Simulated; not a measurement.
System: sum formula SiN$_{2}$H$_{5}$ (charge 0, doublet). It need not be the lowest isomer of its formula. SMILES: [NH][SiH2]N
Geometry from a B3LYP-D3(BJ)/def2-TZVP optimisation:
```xyz
8

N      1.3167    -0.8871    -0.0377
Si     0.1441     0.4163    -0.0034
N     -1.4914    -0.0802     0.0412
H      2.2860    -0.5573    -0.0641
H      0.4035     1.2169     1.2205
H      0.3354     1.2205    -1.2374
H     -1.9326    -0.4678    -0.7781
H     -1.8866    -0.4701     0.8825
```
Charge 0, spin multiplicity 2.


Property: enthalpy of formation at 298 K (from the atomisation energy, B3LYP-D3(BJ)/def2-TZVP harmonic zero-point and thermal terms from the program, and the atoms' enthalpies of formation in the G2/97 table, which holds older values for B and Si; no spin-orbit terms, and no core term in the frozen-core levels), in kcal/mol. Cores are frozen in the correlated levels unless marked. UHF or UKS for open shells. No spin-orbit coupling. No relativistic terms. The coupled-cluster limit lacks core correlation, which all-electron functionals hold. Basis-set limits of correlation are two-point, X^-3; Hartree-Fock from the larger set. The bracket is a focal-point correction in the basis named.

| level | program | enthalpy of formation at 298 K (kcal/mol) | minus last row |
|---|---|---|---|
| HF/6-31G | unnamed code | 293.8 | 272.4 |
| PBE/def2-TZVPD | unnamed code | 16.5 | -4.9 |
| PBE0/STO-3G | unnamed code | -41.7 | -63.1 |
| PBE0-D4/def2-TZVPD | unnamed code + dftd4 | 25.9 | 4.5 |
| BHLYP-D4/def2-TZVPD | unnamed code + dftd4 | 34.0 | 12.6 |
| HSE06-D3(BJ)/def2-TZVPD | unnamed code + dftd3 | 25.7 | 4.3 |
| MP2/aug-cc-pV(T+d)Z | unnamed code | 38.6 | 17.2 |
| MP2/def2-TZVPPD | unnamed code | 40.9 | 19.5 |
| SCS-MP2/def2-QZVPP | unnamed code | 19.0 | -2.4 |
| CCSD/aug-cc-pV(D+d)Z | unnamed code | 82.4 | 61.0 |
| CCSD/aug-cc-pV(T+d)Z | unnamed code | 46.5 | 25.1 |
| CCSD/aug-cc-pV(Q+d)Z | unnamed code | 36.4 | 15.0 |
| CCSD(T) with core electrons (1s frozen past Ne)/cc-pwCVTZ | unnamed code | 41.8 | 20.4 |
| RI-MP2/CBS(aug-cc-pV(T+d)Z,aug-cc-pV(Q+d)Z)+[CCSD(T)-MP2]/aug-cc-pV(D+d)Z | unnamed code | 22.2 | 0.8 |
| CCSD(T)/CBS(aug-cc-pV(T+d)Z,aug-cc-pV(Q+d)Z) | unnamed code | 21.4 | 0.0 |
